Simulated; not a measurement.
**Loss of CH4: C4H10S → C3H6S + CH4**

Species: C4H10S (methyl propyl sulfide) `CCCSC`, singlet; C3H6S ((methylthio)ethene) `C=CSC`, singlet; CH4 (methane) `C`, singlet. 

Shapes, held fixed at every level: PBE0-D4/def2-TZVP. Flexible molecules stand in one conformer, not always the lowest. Programs: an electronic-structure code. The zero-point and thermal change to 298 K, harmonic and unscaled (PBE0-D4/def2-TZVP), is -14.1 kJ/mol.

| level | kind | ΔH(298 K) (kJ/mol) | less CCSD(T)/CBS estimate | core time (sum over the molecules) |
| --- | --- | --- | --- | --- |
| HF/def2-SVP | Hartree–Fock | +67.2 | -7.9 | – |
| HF/def2-TZVPP | Hartree–Fock | +51.9 | -23.2 | – |
| PBE-D4/def2-TZVPP | GGA | +71.8 | -3.3 | 23 s |
| r2SCAN-D4/def2-TZVPP | meta-GGA | +71.5 | -3.6 | 33 s |
| r2SCAN0-D4/def2-TZVPP | global hybrid | +83.6 | +8.5 | 35 s |
| wB97X-V/def2-TZVPP | range-separated hybrid | +86.0 | +10.9 | 56 s |
| B2PLYP/def2-TZVPP | double hybrid | +59.5 | -15.6 | 56 s |
| CCSD(T)/CBS estimate | coupled cluster or CI | +75.1 | 0.0 | 26 min |

The highest level, CCSD(T)/CBS estimate, gives ΔH(298 K) = +75.1 kJ/mol; the levels span +51.9 to +86.0. The column of differences is taken from that level and isn't an error. No measured value is set beside it here. The CBS estimate extrapolates MP2 from def2-TZVPP and def2-QZVPP and adds CCSD(T) − MP2 in the triple-zeta set, cores frozen. Core time is wall time times threads, on shared x86 and Arm servers, and rough.

Cost: 24 of the runs behind this (inputs of 5 to 15 atoms) took 0.2 s to 4.8 min of wall time each (median 4.8 s), on 2 to 4 threads of Intel Xeon (where recorded). For example: PBE-D4/def2-TZVPP single point (3 runs), 0.3 to 3.9 s each; PBE0-D4/def2-TZVP vibrational analysis (3 runs), 1.7 s to 4.7 min each. Each time covers all that its run computed. Some hosts were shared, and the program was a development build.
